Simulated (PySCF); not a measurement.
**Dipole moment and polarisability of 1-chloro-2-methylpropene**

1-chloro-2-methylpropene, C4H7Cl.
Geometry (GFN2-xTB, Å), atoms numbered from 1 in this order:
```xyz
12
C4H7Cl angstrom
C      1.4149   -0.1860    0.1760
C     -0.0691   -0.1605   -0.0349
C     -0.7132    1.1858    0.0632
C     -0.7268   -1.2824   -0.2900
Cl    -2.4328   -1.3675   -0.5473
H      1.8111   -1.1937    0.0892
H      1.6566    0.2031    1.1642
H      1.9055    0.4497   -0.5597
H     -1.7845    1.1231   -0.1019
H     -0.2806    1.8595   -0.6757
H     -0.5325    1.6142    1.0485
H     -0.2473   -2.2460   -0.3576
```

Level: CAM-B3LYP/def2-SVPD (PySCF), static field, nuclei fixed, core orbitals frozen in the response. The polarisability tensor in these axes (au):

```
x   75.67 10.41  5.50
y   10.41 68.14  4.39
z    5.50  4.39 49.27
```

Give the principal values, the mean and the anisotropy Δα = √{½[(α1 − α2)² + (α2 − α3)² + (α1 − α3)²]}.

Principal values 47.85, 60.85 and 84.38 au; mean 64.36 au = 9.54 Å³ = 10.61 × 10⁻⁴⁰ C²·m²/J; Δα = 32.07 au (50 % of the mean).

What is the dipole moment, and where does it point?

(1.88, 0.79, 0.38) D, 2.07 D in size, pointing from the negative to the positive side. Measured along this direction, the outermost atoms are Cl5 at the negative end and H8 and H7 at the positive end.

Orientational against electronic polarisability at 350 K (dilute gas, rigid molecules)?

In Gaussian units μ²/3kT = 29.65 Å³ against 9.54 Å³, a ratio of 3.11; the Debye molar polarisation (4π/3)N_A(α + μ²/3kT) is 98.9 cm³/mol, leaving out the vibrational part.

Give the principal axes and the span of the nuclei along them.

Largest value along (0.80, 0.57, 0.20), where the nuclei span 4.50 Å; middle along (-0.58, 0.81, 0.03), 3.97 Å; least along (-0.14, -0.14, 0.98), 1.76 Å. The response follows the extents in order.

What depolarisation ratio follows for Rayleigh scattering of linearly polarised light, taking the static tensor?

ρ = 3Δα²/(45ᾱ² + 4Δα²) = 3086.0/(186392 + 4114.7) = 0.0162.

Find the Langevin capture rate constant for NH4+ (18.034 u) meeting this molecule (90.024 u), k = 2.342 × 10⁻⁹ cm³/s × √(α in Å³ / reduced mass in u).

The reduced mass is 15.02 u, so k = 1.87 × 10⁻⁹ cm³/s. The formula leaves out the permanent dipole, which adds to the capture rate.

Geometry: GFN2-xTB; no solvent, vibrations or thermal averaging.

These values come from a run that also computed excited states. Hardware: one thread, Arm Neoverse V1, no GPU, shared host. Cost: 18 s.
